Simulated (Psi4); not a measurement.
# wB97M-V/cc-pVTZ run of SiH4 (silane)

What is the energy change on altering one bond length of SiH4 (silane) at wB97M-V/cc-pVTZ? Input form: an ASE script.

Program for the calculation: Psi4 1.11.

2 further runs of the same task are left out: 1 that didn't finish, 1 set aside as unsound or not needed.

## (1) The structure to begin with

SiH4 has 5 atoms, charge 0, and is taken as a singlet. SMILES: `[SiH4]`. The coordinates come from a PBE0-D4/def2-TZVP relaxation.

Bond lengths: Si1–H2 1.485 Å, Si1–H3 1.485 Å, Si1–H4 1.485 Å, Si1–H5 1.485 Å. Angles: H2–Si1–H3 109.5°, H2–Si1–H4 109.5°, H2–Si1–H5 109.5°, H3–Si1–H4 109.5°, H3–Si1–H5 109.5°, H4–Si1–H5 109.5°.

## (2) The energy at wB97M-V/cc-pVTZ

Contents of run.py:

```python
import numpy as np
from ase.calculators.psi4 import Psi4
from ase import Atoms

atoms = Atoms(['Si', 'H', 'H', 'H', 'H'], positions=[
    [0.000000, 0.000000, -0.000100],
    [0.967600, -0.688400, 0.890900],
    [-1.331000, 0.044900, 0.656000],
    [-0.105100, -0.740300, -1.282600],
    [0.468500, 1.383800, -0.264200],
])
calc = Psi4(atoms=atoms, method='wb97m-v', basis='cc-pVTZ', memory='1600MB', num_threads=1, charge=0, multiplicity=1, label='psi4-calc', reference='rks')
calc.psi4.set_options({'puream': True, 'e_convergence': 1e-09, 'd_convergence': 1e-08, 'scf_type': 'pk', 'dft_radial_points': 99, 'dft_spherical_points': 590})
atoms.calc = calc

print(f'energy: {atoms.get_potential_energy():.6f} eV')
```

The run is started by

```console
$ python run.py
```

psi4-calc.dat:

```text
[...]
  Running in c1 symmetry.
[...]
  Nuclear repulsion =   21.270588269772578
[...]
  Multiplicity = 1
[...]
  Nalpha       = 9
  Nbeta        = 9
[...]
    Number of basis functions: 90
[...]
   @RKS iter   1:  -291.82930729593755   -4.32163e-01   2.26511e-03 ADIIS/DIIS
[...]
   @RKS iter   8:  -291.84811144322447   -2.04636e-12   1.48095e-09 DIIS
[...]
    Orbital Energies [Eh]
    ---------------------
    Doubly Occupied:
       1A    -66.418142     2A     -5.444165     3A     -3.757655
       4A     -3.757654     5A     -3.757654     6A     -0.662178
       7A     -0.446299     8A     -0.446280     9A     -0.446264
[...]
  @RKS Final Energy:  -291.84811144322447
   => Energetics <=
    Nuclear Repulsion Energy =             21.2705882697725777
    One-Electron Energy =                -445.5462626198303724
    Two-Electron Energy =                 149.0845316932465323
    DFT Exchange-Correlation Energy =     -16.7324359891429282
    Empirical Dispersion Energy =           0.0000000000000000
    VV10 Nonlocal Energy =                  0.0754672027297362
    Total Energy =                       -291.8481114432244681
[...]
 Multipole Moments:
 ------------------------------------------------------------------------------------
     Multipole            Electronic (a.u.)      Nuclear  (a.u.)        Total (a.u.)
 ------------------------------------------------------------------------------------
 L = 1.  Multiply by 2.5417464519 to convert [e a0] to [Debye]
 Dipole X            :         -0.0000053            0.0000000           -0.0000053
 Dipole Y            :         -0.0000078            0.0000000           -0.0000078
 Dipole Z            :         -0.0006194            0.0004094           -0.0002100
 Magnitude           :                                                    0.0002103
[...]
```

On the terminal:

```text
energy: -7941.591621 eV
```

It took 50 s on 1 thread of Intel Xeon Platinum 8488C (Sapphire Rapids), shared host; peak memory 1.2 GiB.

## (3) The distorted shape, same level

Contents of run_ase.py:

```python
import numpy as np
from ase.calculators.psi4 import Psi4
from ase import Atoms

mol = Atoms(['Si', 'H', 'H', 'H', 'H'], positions=[
    [-0.374786, -1.106999, 0.211172],
    [0.592814, -1.795399, 1.102172],
    [-1.705786, -1.062099, 0.867272],
    [-0.479886, -1.847299, -1.071328],
    [0.468500, 1.383800, -0.264200],
])
calc = Psi4(atoms=mol, method='wb97m-v', basis='cc-pVTZ', memory='1600MB', num_threads=1, charge=0, multiplicity=1, label='h4si')
calc.psi4.set_options({'puream': True, 'e_convergence': 1e-09, 'd_convergence': 1e-08, 'scf_type': 'pk', 'dft_radial_points': 99, 'dft_spherical_points': 590})
mol.calc = calc

print(f'energy: {mol.get_potential_energy():.6f} eV')
```

The run is started by

```console
$ python run_ase.py
```

h4si.dat:

```text
[...]
  Running in c1 symmetry.
[...]
  Nuclear repulsion =   18.856460804808734
[...]
  Multiplicity = 1
[...]
  Nalpha       = 9
  Nbeta        = 9
[...]
    Number of basis functions: 90
[...]
   @RKS iter   1:  -291.68984356262041   -5.14740e-01   2.34809e-03 DIIS/ADIIS
[...]
   @RKS iter   9:  -291.72162711903394   -1.69962e-11   5.31617e-09 DIIS
[...]
    Orbital Energies [Eh]
    ---------------------
    Doubly Occupied:
       1A    -66.475608     2A     -5.495196     3A     -3.811070
       4A     -3.807681     5A     -3.807680     6A     -0.667198
       7A     -0.469952     8A     -0.469918     9A     -0.336121
[...]
  @RKS Final Energy:  -291.72162711903394
   => Energetics <=
    Nuclear Repulsion Energy =             18.8564608048087337
    One-Electron Energy =                -440.1193236231917467
    Two-Electron Energy =                 146.0857679450321598
    DFT Exchange-Correlation Energy =     -16.6201495625569997
    Empirical Dispersion Energy =           0.0000000000000000
    VV10 Nonlocal Energy =                  0.0756173168739583
    Total Energy =                       -291.7216271190339398
[...]
 Multipole Moments:
 ------------------------------------------------------------------------------------
     Multipole            Electronic (a.u.)      Nuclear  (a.u.)        Total (a.u.)
 ------------------------------------------------------------------------------------
 L = 1.  Multiply by 2.5417464519 to convert [e a0] to [Debye]
 Dipole X            :         -0.5556237            0.3068421           -0.2487816
 Dipole Y            :         -1.6411580            0.9063142           -0.7348438
 Dipole Z            :          0.3126471           -0.1725617            0.1400854
 Magnitude           :                                                    0.7883601
[...]
```

The script printed:

```text
energy: -7938.149807 eV
```

It took 66 s on 1 thread of Intel Xeon Platinum 8488C (Sapphire Rapids), shared host; peak memory 1.2 GiB.

## (4) Results

Level: wB97M-V/cc-pVTZ.

| quantity | value |
| --- | --- |
| first shape: total energy | -291.84811 Eh |
| first shape: dipole moment | 0.00 D |
| first shape: HOMO energy | -12.14 eV |
| first shape: LUMO energy | 2.92 eV |
| first shape: HOMO–LUMO gap | 15.06 eV |
| distorted shape: total energy | -291.72163 Eh |
| distorted shape: dipole moment | 2.00 D |
| distorted shape: HOMO energy | -9.15 eV |
| distorted shape: LUMO energy | -1.06 eV |
| distorted shape: HOMO–LUMO gap | 8.09 eV |
| energy change with the Si1–H5 bond stretched from 1.485 to 2.672 Å | 3.442 eV |

In words: With the Si1–H5 bond stretched from 1.485 to 2.672 Å the energy rises by 3.44 eV (79 kcal/mol). The first shape isn't relaxed at this level, so the change isn't measured from a minimum. A restricted reference can't describe the breaking bond well at this length.
